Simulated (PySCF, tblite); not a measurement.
# C₂H₅O radical: changes of charge, part 2 of 4

tblite 0.8.0 and PySCF 2.14.0. Atoms count from 0.

### 10 Optimising the geometry at PBE0-D3(BJ)/def2-SVP

This step treats C2H5O+, `CC#[O+].[H][H]`.

Job settings and geometry (Å):

```
{"job": {"xc": "PBE0", "basis": "def2-SVP", "d3": "d3bj", "grid": 1, "kind": "geom"}, "charge": 1, "multiplicity": 1}
C      0.784336     0.104205     0.046690
C     -0.717105    -0.103937    -0.045507
O     -1.404238     0.814580    -0.759394
H      1.260039    -0.688038     0.645059
H      1.235988     0.098464    -0.956597
H      1.010527     1.074048     0.514481
H     -1.184201    -0.161209     0.967482
H     -0.964503    -1.108563    -0.466493
```

Log:

```text
step   0  E = -153.64681602  max force = 0.100582
step   1  E = -153.66138930  max force = 0.093916
step   2  E = -153.67901328  max force = 0.048515
step   3  E = -153.69233022  max force = 0.070264
step   4  E = -153.58951642  max force = 0.462170
step   5  E = -153.70790605  max force = 0.094411
step   6  E = -153.65062270  max force = 0.230854
step   7  E = -153.69519593  max force = 0.091451
step   8  E = -153.70618572  max force = 0.046627
step   9  E = -153.70932413  max force = 0.070987
step  10  E = -153.71171138  max force = 0.086663
step  11  E = -153.71605615  max force = 0.098355
step  12  E = -153.72380367  max force = 0.096859
step  13  E = -153.74245298  max force = 0.068142
step  14  E = -153.75688753  max force = 0.075200
step  15  E = -153.74741166  max force = 0.172494
step  16  E = -153.77516167  max force = 0.021138
step  17  E = -153.77616142  max force = 0.082802
step  18  E = -153.78531573  max force = 0.018738
step  19  E = -153.79089618  max force = 0.014721
step  20  E = -153.79603224  max force = 0.012044
step  21  E = -153.79933376  max force = 0.021557
step  22  E = -153.80095547  max force = 0.004045
step  23  E = -153.80143208  max force = 0.006648
step  24  E = -153.80170668  max force = 0.013730
step  25  E = -153.80186280  max force = 0.003528
step  26  E = -153.80188495  max force = 0.001066
step  27  E = -153.80188707  max force = 0.000143
optimisation converged
```

Wall time 58 s (1 thread of Intel Xeon Platinum 8175M at 2.50GHz, shared host).

Relaxation path: (the energy doesn't fall at every step)

```tsv
step	energy from step 0 (eV)	largest force component (eV/Å)
0	0.0000	5.1721
1	-0.3966	4.8294
2	-0.8761	2.4947
3	-1.2385	3.6131
4	1.5592	23.7657
5	-1.6623	4.8548
6	-0.1036	11.8710
7	-1.3165	4.7026
8	-1.6155	2.3977
9	-1.7009	3.6503
10	-1.7659	4.4564
11	-1.8841	5.0576
12	-2.0949	4.9807
13	-2.6024	3.5040
14	-2.9952	3.8669
15	-2.7373	8.8700
16	-3.4925	1.0870
17	-3.5197	4.2579
18	-3.7688	0.9635
19	-3.9206	0.7570
20	-4.0604	0.6193
21	-4.1502	1.1085
22	-4.1943	0.2080
23	-4.2073	0.3419
24	-4.2148	0.7060
25	-4.2190	0.1814
26	-4.2196	0.0548
27	-4.2197	0.0074
```

Distances of close pairs at the start and the end, largest changes first:

```tsv
bond	before (Å)	after (Å)	change (Å)
C1–H7	1.117	2.986	+1.869
C1–H6	1.117	2.974	+1.857
H6–H7	1.733	0.763	-0.970
C1–O2	1.351	1.115	-0.236
C0–C1	1.519	1.420	-0.099
C0–H5	1.100	1.106	+0.006
C0–H4	1.100	1.106	+0.006
C0–H3	1.101	1.106	+0.005
```

The next job starts from the end point, and lists it.

```tsv
at the end point	value
rotational constants (GHz, main isotopes)	24.708, 9.172, 7.054
```

### 11 Harmonic vibrations (C₂H₅O+, CC#[O+].[H][H]): PBE0-D3(BJ)/def2-SVP

Job settings and geometry (Å):

```
{"job": {"xc": "PBE0", "basis": "def2-SVP", "d3": "d3bj", "grid": 2, "kind": "hessian"}, "charge": 1, "multiplicity": 1}
C      0.989706     0.412691    -0.127817
C     -0.299452     0.818517    -0.562147
O     -1.307661     1.147979    -0.907313
H      0.874423    -0.512101     0.467470
H      1.618232     0.227477    -1.019099
H      1.421563     1.222742     0.489578
H     -1.656572    -1.291015     1.035885
H     -1.483260    -1.733053     0.439181
```

Log:

```text
coarse grid: 6360 points
cycle   1  E = -153.6711860141  dE =  5.319e-01  |g| = 6.681e-01  |ddm| = 2.662e+00
cycle   2  E = -153.2460620301  dE =  4.251e-01  |g| = 1.658e+00  |ddm| = 1.388e+00
cycle   3  E = -153.7691432358  dE = -5.231e-01  |g| = 1.087e-01  |ddm| = 9.579e-01
cycle   4  E = -153.7719122962  dE = -2.769e-03  |g| = 3.797e-02  |ddm| = 1.281e-01
cycle   5  E = -153.7722453870  dE = -3.331e-04  |g| = 6.200e-03  |ddm| = 3.535e-02
cycle   6  E = -153.7722535326  dE = -8.146e-06  |g| = 1.428e-03  |ddm| = 5.561e-03
final grid: 60488 points
cycle   7  E = -153.8018621479  dE =  1.291e-05  |g| = 1.364e-02  |ddm| = 1.776e-02
cycle   8  E = -153.8017191227  dE =  1.430e-04  |g| = 3.069e-02  |ddm| = 2.517e-02
cycle   9  E = -153.8018983440  dE = -1.792e-04  |g| = 1.539e-03  |ddm| = 1.763e-02
cycle  10  E = -153.8018988861  dE = -5.421e-07  |g| = 9.506e-05  |ddm| = 1.203e-03
cycle  11  E = -153.8018988887  dE = -2.552e-09  |g| = 4.104e-05  |ddm| = 1.542e-04
cycle  12  E = -153.8018988891  dE = -4.423e-10  |g| = 9.458e-06  |ddm| = 4.165e-05
cycle  13  E = -153.8018988891  dE = -1.921e-11  |g| = 8.121e-07  |ddm| = 6.977e-06
converged SCF energy = -153.8018988891

mode    cm-1
  1      46.4
  2     112.7
  3     161.9
  4     208.3
  5     357.0
  6     401.7
  7     417.8
  8     954.2
  9     999.0
 10    1003.3
 11    1332.1
 12    1359.7
 13    1364.8
 14    2445.4
 15    3022.1
 16    3139.6
 17    3142.5
 18    4334.9
ZPE 148.356  H(298)-E 168.308  G(298)-E 74.951 kJ/mol  S 313.12 J/(mol K)
```

Wall time 50 s (1 thread of Intel Xeon Platinum 8175M at 2.50GHz, shared host); peak memory 1 GiB.

Zero-point energy 148.36 kJ/mol (xTB gave 136.08).

### 12 Single point (C₂H₅O radical): PBE0-D3(BJ)/ma-def2-TZVP

Geometry: PBE0-D3(BJ)/def2-SVP, that of another charge or spin state.

Settings changed since step 11:

```diff
@@ -1,2 +1,2 @@
-{"job": {"xc": "PBE0", "basis": "def2-SVP", "d3": "d3bj", "grid": 2, "kind": "hessian"}, "charge": 1, "multiplicity": 1}
+{"job": {"kind": "sp", "xc": "PBE0", "basis": "ma-def2-TZVP", "d3": "d3bj", "grid": 2}, "charge": 0, "multiplicity": 2}
 C      0.989706     0.412691    -0.127817
```

Log:

```text
coarse grid: 6360 points
cycle   1  E = -154.1107317689  dE =  3.195e-01  |g| = 4.459e-01  |ddm| = 1.619e+00
cycle   2  E = -153.8913408878  dE =  2.194e-01  |g| = 8.937e-01  |ddm| = 1.127e+00
cycle   3  E = -154.1852459904  dE = -2.939e-01  |g| = 6.271e-02  |ddm| = 8.186e-01
cycle   4  E = -154.1868570140  dE = -1.611e-03  |g| = 2.854e-02  |ddm| = 1.305e-01
cycle   5  E = -154.1872596148  dE = -4.026e-04  |g| = 3.215e-03  |ddm| = 2.378e-02
cycle   6  E = -154.1872664837  dE = -6.869e-06  |g| = 1.601e-03  |ddm| = 1.041e-02
final grid: 60488 points
cycle   7  E = -154.1845555420  dE = -1.529e-05  |g| = 7.322e-03  |ddm| = 3.723e-02
cycle   8  E = -154.1845125671  dE =  4.297e-05  |g| = 1.311e-02  |ddm| = 1.166e-02
cycle   9  E = -154.1845751075  dE = -6.254e-05  |g| = 1.239e-03  |ddm| = 7.740e-03
cycle  10  E = -154.1845757327  dE = -6.253e-07  |g| = 1.561e-04  |ddm| = 9.906e-04
cycle  11  E = -154.1845757718  dE = -3.910e-08  |g| = 6.656e-05  |ddm| = 5.522e-04
cycle  12  E = -154.1845757978  dE = -2.596e-08  |g| = 4.300e-05  |ddm| = 6.577e-04
cycle  13  E = -154.1845758157  dE = -1.796e-08  |g| = 4.022e-05  |ddm| = 5.176e-04
cycle  14  E = -154.1845758315  dE = -1.574e-08  |g| = 3.886e-05  |ddm| = 4.624e-04
cycle  15  E = -154.1845758554  dE = -2.393e-08  |g| = 3.832e-05  |ddm| = 7.140e-04
cycle  16  E = -154.1845759090  dE = -5.356e-08  |g| = 3.740e-05  |ddm| = 1.636e-03
cycle  17  E = -154.1845763268  dE = -4.179e-07  |g| = 2.969e-05  |ddm| = 1.500e-02
cycle  18  E = -154.1845765694  dE = -2.425e-07  |g| = 2.598e-05  |ddm| = 1.220e-02
cycle  19  E = -154.1845766187  dE = -4.929e-08  |g| = 2.023e-05  |ddm| = 3.203e-03
cycle  20  E = -154.1845767750  dE = -1.564e-07  |g| = 2.390e-05  |ddm| = 1.631e-02
cycle  21  E = -154.1845767926  dE = -1.755e-08  |g| = 7.580e-06  |ddm| = 5.404e-03
cycle  22  E = -154.1845767946  dE = -2.045e-09  |g| = 1.501e-05  |ddm| = 2.643e-03
converged SCF energy = -154.1845767946
```

Run time: 12 s. Hardware: 1 thread of Intel Xeon Platinum 8175M at 2.50GHz, shared host.

### 13 Single point (C2H5O+, CC#[O+].[H][H]): PBE0-D3(BJ)/ma-def2-TZVP

Geometry: PBE0-D3(BJ)/def2-SVP.

Settings changed since step 12:

```diff
@@ -1,2 +1,2 @@
-{"job": {"kind": "sp", "xc": "PBE0", "basis": "ma-def2-TZVP", "d3": "d3bj", "grid": 2}, "charge": 0, "multiplicity": 2}
+{"job": {"kind": "sp", "xc": "PBE0", "basis": "ma-def2-TZVP", "d3": "d3bj", "grid": 2}, "charge": 1, "multiplicity": 1}
 C      0.989706     0.412691    -0.127817
```

Log:

```text
coarse grid: 6360 points
cycle   1  E = -153.8865492826  dE =  5.437e-01  |g| = 6.686e-01  |ddm| = 1.868e+00
cycle   2  E = -153.4748634268  dE =  4.117e-01  |g| = 1.671e+00  |ddm| = 1.272e+00
cycle   3  E = -153.9813050111  dE = -5.064e-01  |g| = 1.091e-01  |ddm| = 7.042e-01
cycle   4  E = -153.9837493714  dE = -2.444e-03  |g| = 4.520e-02  |ddm| = 9.950e-02
cycle   5  E = -153.9841892830  dE = -4.399e-04  |g| = 5.881e-03  |ddm| = 3.125e-02
cycle   6  E = -153.9841956697  dE = -6.387e-06  |g| = 1.628e-03  |ddm| = 4.884e-03
final grid: 60488 points
cycle   7  E = -153.9814391987  dE = -1.394e-06  |g| = 1.366e-02  |ddm| = 5.447e-02
cycle   8  E = -153.9813064853  dE =  1.327e-04  |g| = 3.043e-02  |ddm| = 1.871e-02
cycle   9  E = -153.9814728359  dE = -1.664e-04  |g| = 1.764e-03  |ddm| = 1.292e-02
cycle  10  E = -153.9814734698  dE = -6.339e-07  |g| = 1.649e-04  |ddm| = 9.650e-04
cycle  11  E = -153.9814734761  dE = -6.241e-09  |g| = 6.204e-05  |ddm| = 1.642e-04
converged SCF energy = -153.9814734761
```

It took 3.7 s on 1 thread of Intel Xeon Platinum 8175M at 2.50GHz, shared host.

### 14 Single point (C2H5O radical): PBE0-D3(BJ)/ma-def2-TZVP in dichloromethane

Geometry: PBE0-D3(BJ)/def2-SVP.

Job settings and geometry (Å):

```
{"job": {"kind": "sp", "xc": "PBE0", "basis": "ma-def2-TZVP", "d3": "d3bj", "grid": 2, "solvent": "dichloromethane"}, "charge": 0, "multiplicity": 2}
C      0.784336     0.104205     0.046690
C     -0.717105    -0.103937    -0.045507
O     -1.404238     0.814580    -0.759394
H      1.260039    -0.688038     0.645059
H      1.235988     0.098464    -0.956597
H      1.010527     1.074048     0.514481
H     -1.184201    -0.161209     0.967482
H     -0.964503    -1.108563    -0.466493
```

Log:

```text
final grid: 60488 points
cycle   1  E = -154.1361750300  dE =  5.284e-02  |g| = 5.585e-01  |ddm| = 6.007e-01
cycle   2  E = -153.8967546717  dE =  2.394e-01  |g| = 9.994e-01  |ddm| = 7.779e-01
cycle   3  E = -154.2564896034  dE = -3.597e-01  |g| = 8.571e-02  |ddm| = 4.647e-01
cycle   4  E = -154.2595977920  dE = -3.108e-03  |g| = 4.022e-02  |ddm| = 7.282e-02
cycle   5  E = -154.2605607289  dE = -9.629e-04  |g| = 7.162e-03  |ddm| = 2.914e-02
cycle   6  E = -154.2606246391  dE = -6.391e-05  |g| = 2.010e-03  |ddm| = 1.156e-02
cycle   7  E = -154.2606277980  dE = -3.159e-06  |g| = 8.132e-04  |ddm| = 2.604e-03
cycle   8  E = -154.2606281646  dE = -3.666e-07  |g| = 2.660e-04  |ddm| = 7.670e-04
cycle   9  E = -154.2606282101  dE = -4.550e-08  |g| = 4.525e-05  |ddm| = 2.713e-04
cycle  10  E = -154.2606282126  dE = -2.535e-09  |g| = 1.049e-05  |ddm| = 8.559e-05
converged SCF energy = -154.2606282126
```

Run time: 7.4 s. Hardware: 1 thread of Intel Xeon Platinum 8175M at 2.50GHz, shared host.

### 15 Single point (C2H5O+, CC#[O+].[H][H]): PBE0-D3(BJ)/ma-def2-TZVP in dichloromethane

Geometry: PBE0-D3(BJ)/def2-SVP.

Job settings and geometry (Å):

```
{"job": {"kind": "sp", "xc": "PBE0", "basis": "ma-def2-TZVP", "d3": "d3bj", "grid": 2, "solvent": "dichloromethane"}, "charge": 1, "multiplicity": 1}
C      0.989706     0.412691    -0.127817
C     -0.299452     0.818517    -0.562147
O     -1.307661     1.147979    -0.907313
H      0.874423    -0.512101     0.467470
H      1.618232     0.227477    -1.019099
H      1.421563     1.222742     0.489578
H     -1.656572    -1.291015     1.035885
H     -1.483260    -1.733053     0.439181
```

Log:

```text
final grid: 60488 points
cycle   1  E = -154.0785014030  dE = -4.045e-04  |g| = 6.272e-02  |ddm| = 4.920e-01
cycle   2  E = -154.0758692169  dE =  2.632e-03  |g| = 1.381e-01  |ddm| = 9.853e-02
cycle   3  E = -154.0792236734  dE = -3.354e-03  |g| = 1.937e-03  |ddm| = 5.570e-02
cycle   4  E = -154.0792244251  dE = -7.517e-07  |g| = 5.844e-04  |ddm| = 4.312e-03
cycle   5  E = -154.0792245086  dE = -8.353e-08  |g| = 1.366e-04  |ddm| = 1.537e-03
cycle   6  E = -154.0792245121  dE = -3.455e-09  |g| = 3.907e-05  |ddm| = 2.809e-04
converged SCF energy = -154.0792245121
```

Run time: 3.3 s. Hardware: 1 thread of Intel Xeon Platinum 8175M at 2.50GHz, shared host.

### 16 Single point (C2H5O radical): PBE0-D3(BJ)/ma-def2-TZVP in tetrahydrofuran

Geometry: PBE0-D3(BJ)/def2-SVP.

Job settings and geometry (Å):

```
{"job": {"kind": "sp", "xc": "PBE0", "basis": "ma-def2-TZVP", "d3": "d3bj", "grid": 2, "solvent": "tetrahydrofuran"}, "charge": 0, "multiplicity": 2}
C      0.784336     0.104205     0.046690
C     -0.717105    -0.103937    -0.045507
O     -1.404238     0.814580    -0.759394
H      1.260039    -0.688038     0.645059
H      1.235988     0.098464    -0.956597
H      1.010527     1.074048     0.514481
H     -1.184201    -0.161209     0.967482
H     -0.964503    -1.108563    -0.466493
```

Log:

```text
final grid: 60488 points
cycle   1  E = -154.1350950271  dE =  5.345e-02  |g| = 5.601e-01  |ddm| = 6.047e-01
cycle   2  E = -153.8922084447  dE =  2.429e-01  |g| = 1.005e+00  |ddm| = 7.836e-01
cycle   3  E = -154.2562602223  dE = -3.641e-01  |g| = 8.611e-02  |ddm| = 4.678e-01
cycle   4  E = -154.2593864313  dE = -3.126e-03  |g| = 4.069e-02  |ddm| = 7.339e-02
cycle   5  E = -154.2603669834  dE = -9.806e-04  |g| = 7.136e-03  |ddm| = 2.941e-02
cycle   6  E = -154.2604305057  dE = -6.352e-05  |g| = 2.023e-03  |ddm| = 1.153e-02
cycle   7  E = -154.2604336911  dE = -3.185e-06  |g| = 8.114e-04  |ddm| = 2.620e-03
cycle   8  E = -154.2604340547  dE = -3.636e-07  |g| = 2.686e-04  |ddm| = 7.664e-04
cycle   9  E = -154.2604341009  dE = -4.615e-08  |g| = 4.569e-05  |ddm| = 2.723e-04
cycle  10  E = -154.2604341035  dE = -2.570e-09  |g| = 1.056e-05  |ddm| = 8.623e-05
converged SCF energy = -154.2604341035
```

Run time: 8.1 s. Hardware: 1 thread of Intel Xeon Platinum 8175M at 2.50GHz, shared host.

### 17 Single point (C₂H₅O+, CC#[O+].[H][H]): PBE0-D3(BJ)/ma-def2-TZVP in tetrahydrofuran

Geometry: PBE0-D3(BJ)/def2-SVP.

Job settings and geometry (Å):

```
{"job": {"kind": "sp", "xc": "PBE0", "basis": "ma-def2-TZVP", "d3": "d3bj", "grid": 2, "solvent": "tetrahydrofuran"}, "charge": 1, "multiplicity": 1}
C      0.989706     0.412691    -0.127817
C     -0.299452     0.818517    -0.562147
O     -1.307661     1.147979    -0.907313
H      0.874423    -0.512101     0.467470
H      1.618232     0.227477    -1.019099
H      1.421563     1.222742     0.489578
H     -1.656572    -1.291015     1.035885
H     -1.483260    -1.733053     0.439181
```

Log:

```text
final grid: 60488 points
cycle   1  E = -154.0759757597  dE = -3.723e-04  |g| = 6.081e-02  |ddm| = 4.780e-01
cycle   2  E = -154.0734838414  dE =  2.492e-03  |g| = 1.342e-01  |ddm| = 9.514e-02
cycle   3  E = -154.0766553319  dE = -3.171e-03  |g| = 1.897e-03  |ddm| = 5.413e-02
cycle   4  E = -154.0766560536  dE = -7.217e-07  |g| = 5.625e-04  |ddm| = 4.090e-03
cycle   5  E = -154.0766561302  dE = -7.665e-08  |g| = 1.343e-04  |ddm| = 1.443e-03
cycle   6  E = -154.0766561336  dE = -3.345e-09  |g| = 3.883e-05  |ddm| = 2.731e-04
converged SCF energy = -154.0766561336
```

It took 3.5 s on 1 thread of Intel Xeon Platinum 8175M at 2.50GHz, shared host.

### 18 Single point (C2H5O+ (triplet)): PBE0-D3(BJ)/ma-def2-TZVP

Geometry: PBE0-D3(BJ)/def2-SVP, that of another charge or spin state.

Job settings and geometry (Å):

```
{"job": {"kind": "sp", "xc": "PBE0", "basis": "ma-def2-TZVP", "d3": "d3bj", "grid": 2}, "charge": 1, "multiplicity": 3}
C      0.784336     0.104205     0.046690
C     -0.717105    -0.103937    -0.045507
O     -1.404238     0.814580    -0.759394
H      1.260039    -0.688038     0.645059
H      1.235988     0.098464    -0.956597
H      1.010527     1.074048     0.514481
H     -1.184201    -0.161209     0.967482
H     -0.964503    -1.108563    -0.466493
```

Log:

```text
coarse grid: 6360 points
cycle   1  E = -153.8260719208  dE =  4.887e-01  |g| = 2.825e-01  |ddm| = 1.279e+00
cycle   2  E = -153.7747648037  dE =  5.131e-02  |g| = 5.155e-01  |ddm| = 4.496e-01
cycle   3  E = -153.8811474861  dE = -1.064e-01  |g| = 7.705e-02  |ddm| = 2.502e-01
cycle   4  E = -153.8824116003  dE = -1.264e-03  |g| = 7.945e-02  |ddm| = 8.161e-02
cycle   5  E = -153.8851703661  dE = -2.759e-03  |g| = 1.259e-02  |ddm| = 4.662e-02
cycle   6  E = -153.8852659121  dE = -9.555e-05  |g| = 6.317e-03  |ddm| = 1.328e-02
cycle   7  E = -153.8852853345  dE = -1.942e-05  |g| = 2.382e-03  |ddm| = 4.383e-03
cycle   8  E = -153.8852884680  dE = -3.134e-06  |g| = 5.235e-04  |ddm| = 1.922e-03
final grid: 60488 points
cycle   9  E = -153.8806181413  dE = -2.284e-05  |g| = 6.011e-03  |ddm| = 2.088e-02
cycle  10  E = -153.8805673693  dE =  5.077e-05  |g| = 1.252e-02  |ddm| = 8.523e-03
cycle  11  E = -153.8806336207  dE = -6.625e-05  |g| = 1.025e-03  |ddm| = 6.059e-03
cycle  12  E = -153.8806341267  dE = -5.059e-07  |g| = 2.302e-04  |ddm| = 6.836e-04
cycle  13  E = -153.8806341520  dE = -2.533e-08  |g| = 1.194e-04  |ddm| = 1.818e-04
cycle  14  E = -153.8806341595  dE = -7.516e-09  |g| = 4.591e-05  |ddm| = 9.243e-05
converged SCF energy = -153.8806341595
```

Wall time 7.6 s (1 thread of Intel Xeon Platinum 8175M at 2.50GHz, shared host).

(Part 2 of 4 ends here.)
